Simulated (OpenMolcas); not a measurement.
**doublet [CH2]+ at ROHF/6-31G(d) (spherical functions)**

Aim: a single-point energy of doublet [CH2]+. 

Program for the calculation: OpenMolcas 26.06.

**1. The structure to begin with**

The species is [CH2]+ (3 atoms), typed as a doublet with charge +1. As SMILES of the parent species, `[CH2]`. The coordinates come from a GFN2-xTB relaxation. That shape belongs to the parent species and isn't relaxed for this state.

Bond lengths: C1–H2 1.062 Å, C1–H3 1.062 Å. Angles: H2–C1–H3 135.1°.

**2. A single-point energy at ROHF/6-31G(d) (spherical functions)**

Contents of struct.xyz:

```xyz
3

C      0.161210    -0.206190     0.067950
H      0.548430     0.731710     0.380840
H     -0.709640    -0.525520    -0.448790
```

Contents of step1.input:

```
&GATEWAY
  BasLib = $CurrDir
  Coord = struct.xyz
  Basis = 6-31Gs
  Group = NoSym

&SEWARD

&SCF
  UHF
  Charge = 1
  Spin = 2
  Scramble = 0.25
  PrOrbitals = 1 1

&RASSCF
  FileOrb = $Project.UnaOrb
  Spin = 2
  Nactel = 1 0 0
  Inactive = 3
  Ras2 = 1
  OutOrbitals = Canonical
  OrbListing = Nothing
```

The basis set 6-31G* is read from a file made from the Basis Set Exchange's data (not shown).

Command:

```bash
$ export MOLCAS_MEM=1860
$ pymolcas step1.input > step1.log
```

Log:

```text
--- Start Module: gateway ---

                                              &GATEWAY

                       available to each process: 1.9 GB of memory, 1 thread

 Basis Set     1 Label: C.6-31GS
 Basis set is read from library:.
 basistype.tbl is not found

 Basis Set     2 Label: H.6-31GS
 Basis set is read from library:.
 basistype.tbl is not found

++    Symmetry information:
      ---------------------

                    Character Table for C1

                             E
                    a        1  x, y, xy, Rz, z, xz, Ry, yz, Rx, I
--

++    Basis set information:
      ----------------------

      Basis set label: C.6-31GS.........

      Electronic valence basis set:
      ------------------
      Associated Effective Charge   6.000000 au
      Associated Actual Charge      6.000000 au
      Nuclear Model: Point charge

[... 148 lines left out ...]
                               UHF SCF        iterations: Energy and convergence statistics
[... 32 lines left out ...]
 *                                                       Final Results                                                       *
[... 119 lines left out ...]
      Nuclear repulsion energy =    6.25012711
[... 79 lines left out ...]
      Convergence after  7 iterations
[... 11 lines left out ...]
      energy=     -38.563234
[... 7 lines left out ...]
      *                                                    Final results                                                     *
[... 16 lines left out ...]
      Final state energy(ies):
[... 32 lines left out ...]
      Dipole Moment (debye):
[... 13 lines left out ...]
      Mulliken spin population analysis for root number:  1
      ---------------------------------------------------

++    Molecular charges:
      ------------------

      Mulliken spin population per centre
      ---------------------------

                C1      H2      H3
      Total    0.9769  0.0115  0.0115

      Total electronic spin=    1.000000
--

      Canonical orbitals are written to the RASORB file
      Natural orbitals for root   1 are written to the RASORB.1 file
      Spin density orbitals for root   1 are written to the SPDORB.1 file

--- Stop Module: rasscf /rc=_RC_ALL_IS_WELL_ ---

.##################.
.# Happy landing! #.
.##################.

    Timing: Wall=2.18 User=1.73 System=0.44
```

It took 2.4 s on 1 thread of Arm Neoverse V1, shared host; peak memory 0.37 GiB.

**3. Outcome**

Level: ROHF/6-31G* (spherical functions).

```
    quantity         value
total energy  -38.56323 Eh
```

What this shows: Mulliken charges run from +0.24 on C1 to +0.38 on H2.
